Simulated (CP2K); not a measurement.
# GFN2-xTB run of SiPH5Cl+ (SMILES [PH3+][SiH2]Cl)

What is the energy difference between two shapes of SiPH5Cl+ at GFN2-xTB? 

The calculation is run with CP2K 2026.2.

3 further runs of the same task are left out: 1 that didn't finish, 2 set aside as unsound or not needed.

## (1) Starting point

SiPH5Cl+: 8 atoms, total charge +1, spin state singlet. As SMILES, `[PH3+][SiH2]Cl`. Geometry: relaxed at GFN2-xTB.

Bond lengths: P1–Si2 2.398 Å, Si2–Cl3 1.967 Å, P1–H4 1.378 Å, P1–H5 1.378 Å, P1–H6 1.378 Å, Si2–H7 1.457 Å, Si2–H8 1.457 Å. Some angles: P1–Si2–Cl3 106.5°, P1–Si2–H7 97.8°, P1–Si2–H8 97.8°, Cl3–Si2–H7 117.3°, Cl3–Si2–H8 117.3°, Si2–P1–H4 116.7°, Si2–P1–H5 118.4°, Si2–P1–H6 118.3°, H7–Si2–H8 115.3°, H4–P1–H5 100.1°.

## (2) Energy and gradient at GFN2-xTB

run.inp reads:

```
&GLOBAL
 PROJECT run
 RUN_TYPE ENERGY_FORCE
 PRINT_LEVEL MEDIUM
&END GLOBAL
&FORCE_EVAL
 METHOD QUICKSTEP
 &DFT
  CHARGE 1
  &QS
   METHOD XTB
   EPS_DEFAULT 1.0E-10
   &XTB
    GFN_TYPE TBLITE
    &TBLITE
     METHOD GFN2
    &END TBLITE
    CHECK_ATOMIC_CHARGES F
   &END XTB
  &END QS
  &POISSON
   PERIODIC NONE
   POISSON_SOLVER ANALYTIC
  &END POISSON
  &SCF
   SCF_GUESS ATOMIC
   EPS_SCF 1.0E-06
   MAX_SCF 150
   ADDED_MOS 4
   &DIAGONALIZATION
    ALGORITHM STANDARD
   &END DIAGONALIZATION
   &MIXING
    METHOD DIRECT_P_MIXING
    ALPHA 0.4
   &END MIXING
   &SMEAR ON
    METHOD FERMI_DIRAC
    ELECTRONIC_TEMPERATURE [K] 300
   &END SMEAR
  &END SCF
  &PRINT
   &MOMENTS
    PERIODIC F
    REFERENCE COM
    MAX_MOMENT 1
   &END MOMENTS
   &MO ON
    ENERGIES T
    OCCUPATION_NUMBERS T
    NDIGITS 6
    &EACH
     QS_SCF 0
    &END EACH
    ADD_LAST NUMERIC
   &END MO
   &HIRSHFELD OFF
   &END HIRSHFELD
  &END PRINT
 &END DFT
 &SUBSYS
  &CELL
   ABC 14.3 13.5 12.6
   PERIODIC NONE
  &END CELL
  &COORD
   P     -0.620990     0.830820    -0.294210
   Si     0.690350    -1.075780     0.334390
   Cl     2.410860    -0.380410     0.986310
   H     -1.887960     0.579050    -0.774120
   H     -0.144830     1.653830    -1.291770
   H     -0.911430     1.770760     0.670920
   H     -0.225430    -1.627010     1.325150
   H      0.689440    -1.751260    -0.956660
  &END COORD
  &TOPOLOGY
   &CENTER_COORDINATES
   &END CENTER_COORDINATES
  &END TOPOLOGY
 &END SUBSYS
 &PRINT
  &FORCES ON
  &END FORCES
 &END PRINT
&END FORCE_EVAL
```

Launch:

```bash
OMP_NUM_THREADS=1 cp2k.psmp run.inp > run.out
```

Output:

```text
CP2K| version string:                                       CP2K version 2026.2
[...]
 GLOBAL| Method name                                                        CP2K
[...]
 GLOBAL| Run type                                                   ENERGY_FORCE
[...]
                             - Atoms:                                          8
[...]
                             - Spherical basis functions:                     32
[...]
 Number of electrons:                                                         20
[...]
  *** SCF run converged in    22 steps ***
[...]
  Fermi energy:                                                -0.44523289581671
[...]
 TB_DIPOLE| Moment [Debye]         -4.36929584       0.29809431      -1.76747993
 TB_DIPOLE| Derivative [a.u.]       0.00000000       0.00000000       0.00000000
[...]
 ENERGY| Total FORCE_EVAL ( QS ) energy [hartree]            -10.955362350115955
 FORCES| Atomic forces [hartree/bohr]
 FORCES|   Atom     x               y               z               |f|
 FORCES|      1 -3.34081375E-05 -1.71151060E-04  2.17727278E-05   1.75735143E-04
 FORCES|      2  2.33266459E-04  5.43466589E-04  1.70837551E-04   6.15592920E-04
 FORCES|      3 -9.73716249E-05 -5.18114378E-05 -3.98727542E-05   1.17283822E-04
 FORCES|      4  2.24466083E-04  6.09909859E-05  8.32063460E-05   2.47038901E-04
 FORCES|      5 -7.22251046E-05 -6.54567070E-05  1.21907539E-04   1.56084895E-04
 FORCES|      6  1.75884236E-05 -9.20436861E-05 -1.55810829E-04   1.81819711E-04
 FORCES|      7 -2.07275348E-04 -7.73990175E-05  1.37266269E-04   2.60376086E-04
 FORCES|      8 -6.50407509E-05 -1.46595667E-04 -3.39306849E-04   3.75299516E-04
 FORCES| Sum    -9.46779547E-17 -7.46202145E-17  4.90059382E-17
 FORCES| Total atomic force                                       1.30129449E-16
[...]
```

It took 0.44 s on 1 thread of Arm Neoverse N1, shared host; peak memory 0.14 GiB.

## (3) The distorted shape at the same level

gas.inp reads:

```
&GLOBAL
  PROJECT gas
  RUN_TYPE ENERGY_FORCE
  PRINT_LEVEL MEDIUM
&END GLOBAL

&FORCE_EVAL
  METHOD QUICKSTEP
  &DFT
    CHARGE 1
    MULTIPLICITY 1
    &QS
      METHOD XTB
      EPS_DEFAULT 1.0E-10
      &XTB
        GFN_TYPE TBLITE
        &TBLITE
          METHOD GFN2
        &END TBLITE
        CHECK_ATOMIC_CHARGES F
      &END XTB
    &END QS
    &POISSON
      PERIODIC NONE
      POISSON_SOLVER ANALYTIC
    &END POISSON
    &SCF
      SCF_GUESS ATOMIC
      EPS_SCF 1.0E-06
      MAX_SCF 150
      ADDED_MOS 4
      &DIAGONALIZATION
        ALGORITHM STANDARD
      &END DIAGONALIZATION
      &MIXING
        METHOD DIRECT_P_MIXING
        ALPHA 0.4
      &END MIXING
      &SMEAR ON
        METHOD FERMI_DIRAC
        ELECTRONIC_TEMPERATURE [K] 300
      &END SMEAR
    &END SCF
    &PRINT
      &MOMENTS
        PERIODIC F
        REFERENCE COM
        MAX_MOMENT 1
      &END MOMENTS
      &MO ON
        ENERGIES T
        OCCUPATION_NUMBERS T
        NDIGITS 6
        &EACH
          QS_SCF 0
        &END EACH
        ADD_LAST NUMERIC
      &END MO
      &HIRSHFELD OFF
      &END HIRSHFELD
    &END PRINT
  &END DFT
  &SUBSYS
    &CELL
      ABC [angstrom] 14.3 13.6 12.6
      PERIODIC NONE
    &END CELL
    &COORD
      P     -0.639769     0.869799    -0.334020
      Si     0.746319    -1.167223     0.357935
      Cl     2.379118    -0.458274     0.969534
      H     -1.967123     0.610778    -0.713057
      H     -0.155453     1.587687    -1.346508
      H     -0.999175     1.850444     0.763286
      H     -0.230641    -1.671131     1.212507
      H      0.658687    -1.763410    -1.001422
    &END COORD
    &TOPOLOGY
      &CENTER_COORDINATES
      &END CENTER_COORDINATES
    &END TOPOLOGY
  &END SUBSYS
  &PRINT
    &FORCES ON
    &END FORCES
  &END PRINT
&END FORCE_EVAL
```

Launch:

```bash
OMP_NUM_THREADS=1 cp2k.psmp -i gas.inp > gas.out 2>&1
```

Output:

```text
CP2K| version string:                                       CP2K version 2026.2
[...]
 GLOBAL| Method name                                                        CP2K
[...]
 GLOBAL| Run type                                                   ENERGY_FORCE
[...]
                             - Atoms:                                          8
[...]
                             - Spherical basis functions:                     32
[...]
 Number of electrons:                                                         20
[...]
  *** SCF run converged in    22 steps ***
[...]
  Fermi energy:                                                -0.45588047365548
[...]
 TB_DIPOLE| Moment [Debye]         -3.33523260       0.06271042      -1.36632566
 TB_DIPOLE| Derivative [a.u.]       0.00000000       0.00000000       0.00000000
[...]
 ENERGY| Total FORCE_EVAL ( QS ) energy [hartree]            -10.939951392173885
 FORCES| Atomic forces [hartree/bohr]
 FORCES|   Atom     x               y               z               |f|
 FORCES|      1 -2.21656570E-02 -8.32515759E-03  5.09547903E-02   5.61873229E-02
 FORCES|      2 -2.28175716E-02  1.79365750E-03 -4.51942327E-02   5.06594261E-02
 FORCES|      3  3.60980977E-02  1.33971111E-02  1.42980947E-02   4.10729931E-02
 FORCES|      4  1.03399521E-02  2.80744984E-03 -2.48870570E-03   1.09995473E-02
 FORCES|      5  3.27079738E-03  1.80945535E-02 -1.59138999E-02   2.43179602E-02
 FORCES|      6  1.23397711E-02 -1.89721364E-02 -3.02385062E-02   3.77700830E-02
 FORCES|      7 -1.94003284E-02 -1.13462361E-02  2.03332206E-02   3.03075845E-02
 FORCES|      8  2.33493855E-03  2.55075823E-03  8.24923881E-03   8.94473290E-03
 FORCES| Sum    -4.68375339E-17 -4.81385765E-17  9.71445147E-17
 FORCES| Total atomic force                                       1.18102218E-16
[...]
```

Wall time 0.44 s (1 thread of Arm Neoverse N1, shared host); peak memory 0.14 GiB.

## (4) What came out

At GFN2-xTB:

| quantity | value |
| --- | --- |
| first shape: total energy | -10.95536 Eh |
| first shape: HOMO energy | -16.56 eV |
| first shape: LUMO energy | -11.22 eV |
| first shape: HOMO–LUMO gap | 5.35 eV |
| first shape: largest force on an atom | 0.032 eV/Å |
| distorted shape: total energy | -10.93995 Eh |
| distorted shape: HOMO energy | -16.30 eV |
| distorted shape: LUMO energy | -11.51 eV |
| distorted shape: HOMO–LUMO gap | 4.79 eV |
| distorted shape: largest force on an atom | 2.889 eV/Å |
| energy change with the atoms displaced | 0.419 eV |

In words: With the atoms displaced the energy rises by 0.42 eV (40.5 kJ/mol). 
